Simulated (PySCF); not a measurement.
Order these species by their calculated properties.

All species are isolated and taken at one optimised geometry, non-relativistic unless stated. Electronic properties by PySCF.

The conformers computed, where there is a choice (atom-mapped SMILES and torsion angles):
- `[CH3:1][CH2:2][C@@H:3]([CH3:4])[CH2:5][CH:6]([F:7])[F:8]`: C1–C2–C3–C4 68°, C2–C3–C5–C6 169°, C3–C5–C6–F7 -63°
- `[CH3:1][C:2]#[C:3][Si@H:4]([CH2:5][CH3:6])[NH:7][SiH3:8]`: C3–Si4–C5–C6 56°, C3–Si4–N7–Si8 -62°
- `[CH2:1]=[CH:2][P@H:3](=[O:4])[CH2:5][S:6][CH3:7]`: C1–C2–P3–O4 3°, C2–P3–C5–S6 -163°, P3–C5–S6–C7 -78°
- `[CH3:1][CH2:2][C@@:3]1([F:4])[C@H:5]([CH3:6])[CH2:7][S@@:8]1=[O:9]`: C1–C2–C3–F4 64°
- `[CH3:1][P:2]([CH2:3][PH2:4])[c:5]1[cH:6][cH:7][n:8][cH:9][cH:10]1`: C1–P2–C3–P4 -178°, C1–P2–C5–C6 70°, H–P4–C3–P2 -28°, H–P4–C3–P2 64°
- `[CH3:1][CH2:2][n:3]1[cH:4][p:5][c:6]([C:7]#[N:8])[cH:9]1`: C1–C2–N3–C4 87°
- `[F:1][C:2]([F:3])([F:4])[C@@H:5]1[CH2:6][CH2:7][SiH2:8]1`: F1–C2–C5–C6 55°
- `[NH2:1]/[CH:2]=[CH:3]/[CH:4]=[NH2+:5]`: C2–C3–C4–N5 180°, H–N1–C2–C3 180°, H–N1–C2–C3 0°
- `[CH2:1]=[CH:2][N:3]1[C@@H:4]([CH3:5])[CH2:6][Si@@H:7]1[SiH3:8]`: C1–C2–N3–C4 -177°

The conformers of `C=CO[SiH2]CC(=O)OC` and `C=CCN1[SiH2]CC[SiH2]1` aren't listed.

Question: Rank by dipole moment, lowest first (PBE0/pcSseg-1 at GFN2-xTB geometries).
A. `C=C[P@H](=O)CSC`
B. `FC(F)(F)[C@@H]1CC[SiH2]1`
C. `[SiH3]N[Si@H](C#CC)CC`
D. `CP(CP)c1ccncc1`
E. `CCN1C=PC(C#N)=C1`
F. `CC[C@@]1(F)[C@H](C)C[S@@]1=O`
G. `CC[C@@H](C)CC(F)F`

Answer: C (1.66 D), G (2.41 D), D (2.58 D), B (2.74 D), A (2.98 D), F (4.66 D), E (7.79 D).

Give the two extremes of that set in atomic units.

`CC#C[Si@H](CC)N[SiH3]`: 0.65 au; `CCn1cpc(C#N)c1`: 3.07 au.

Question: Rank by HOMO–LUMO gap, lowest first (PBE0/pcSseg-1 at GFN2-xTB geometries).
A. `C=CO[SiH2]CC(=O)OC`
B. `CC[C@@]1(F)[C@H](C)C[S@@]1=O`
C. `C[C@@H]1N(C=C)[Si@H](C1)[SiH3]`
D. `C(/C=[NH2+])=C\N`
E. `CCn1cpc(C#N)c1`
F. `[SiH2]1CC[SiH2]N1CC=C`

Answer: C (4.90 eV), D (5.39 eV), E (6.05 eV), B (6.89 eV), F (7.00 eV), A (7.32 eV).

By how much do the two ends of that ranking differ?

By 2.42 eV, between `C=CO[SiH2]CC(=O)OC` and `C=CN1[C@@H](C)C[Si@@H]1[SiH3]`.

Question: Rank by smallest rotational constant, lowest first (GFN2-xTB).
A. `CCn1cpc(C#N)c1`
B. `[C@@H]1(C)C[S@@]([C@]1(CC)F)=O`
C. `C=C[P@H](=O)CSC`
D. `FC(F)([C@H]1[SiH2]CC1)F`
E. `CP(CP)c1ccncc1`

Answer: E (0.506 GHz), A (0.726 GHz), C (0.855 GHz), B (0.981 GHz), D (1.156 GHz).

Question: Rank by HOMO energy, highest first (PBE0/pcSseg-1 at GFN2-xTB geometries).
A. `FC(F)(F)[C@H]1[SiH2]CC1`
B. `N/C=C/C=[NH2+]`
C. `CC[C@@H](C)CC(F)F`
D. `C=CCN1[SiH2]CC[SiH2]1`
E. `C=CN1[C@@H](C)C[Si@@H]1[SiH3]`

Answer: E (-5.65 eV), D (-6.74 eV), A (-8.56 eV), C (-8.91 eV), B (-11.70 eV).

Give the two extremes of that set in hartree.

`N/C=C/C=[NH2+]`: -0.430 Eh; `C=CN1[C@@H](C)C[Si@@H]1[SiH3]`: -0.208 Eh.

Cost: 11 timed runs behind this (PBE0/pcSseg-1 NMR shielding; inputs of 12 to 21 atoms) took 6.8 s to 1.7 min of wall time each (median 54 s), on one thread of various Arm Neoverse and Intel Xeon processors (where recorded). Some hosts were shared, so the times are rough.
